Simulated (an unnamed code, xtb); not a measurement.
Relative energy of two isomers of C3HFO

Structure X: `C#CC(=O)F`, a singlet. Structure Y: `O=C=C=CF`, a singlet. Both are isolated molecules in the gas phase, relaxed with BLYP-D3(BJ)/def2-SVP.

Energies in hartree; the thermal terms are from BLYP-D3(BJ)/def2-SVP harmonic frequencies (ideal gas, rigid rotor, one conformer each, 298.15 K, 1 atm) and include the zero-point energy:

```
                               X           Y
E, CCSD(T)/def2-TZVP  −289.500940  −289.484325
   zero-point energy     0.029447     0.030338
        H(298 K) − E     0.035118     0.036066
        G(298 K) − E     0.001724     0.002060
```

Q: Work out ΔE, ΔE₀, ΔH and ΔG for X → Y in kJ/mol (1 Eh = 2625.50 kJ/mol) and the equilibrium ratio [Y]/[X].

A: 1. ΔE = −289.484325 − (−289.500940) = +0.016615 Eh = +43.62 kJ/mol.
2. ΔE₀ = ΔE + ΔZPE = +0.016615 + (+0.000891) Eh = +45.96 kJ/mol.
3. ΔH = ΔE + (+0.000948) Eh = +46.11 kJ/mol.
4. ΔG = ΔE + (+0.000336) Eh = +44.50 kJ/mol, so ΔS = (ΔH − ΔG)/T = +5.4 J/(mol K).
5. kT = 0.9442 mEh, so K = [Y]/[X] = exp(−ΔG/kT) = exp(−17.95) ≈ 1.6 × 10^−8.

Structure X is favoured at this temperature. An error of 4 kJ/mol in ΔG would change K by a factor of 5. GFN2-xTB found them nearly level. Mirror images and further conformers aren't counted.

As drawn, Y has 2 C=C in place of 1 C≡C, 1 C–C.

Other levels gave ΔE = −1.5 (GFN2-xTB); +73.5 (HF/STO-3G, GFN2-xTB geometries); +9.5 (r2SCAN-D4/def2-SVP, GFN2-xTB geometries); +3.5 (BLYP-D3(BJ)/def2-SVP); +55.7 (HF/def2-TZVP); +46.1 (MP2/def2-TZVP) kJ/mol. The correlated steps freeze 5 core orbitals. Programs: unnamed code, xtb 6.7.1.

Wall time of the runs with 6 atoms in the input: unnamed code (10 runs), 0.08 to 14 s each. They ran on 2 threads of Intel Xeon 6975P-C (Granite Rapids). The times give a sense of scale. The hosts were shared with other jobs. The unnamed code was a development build.
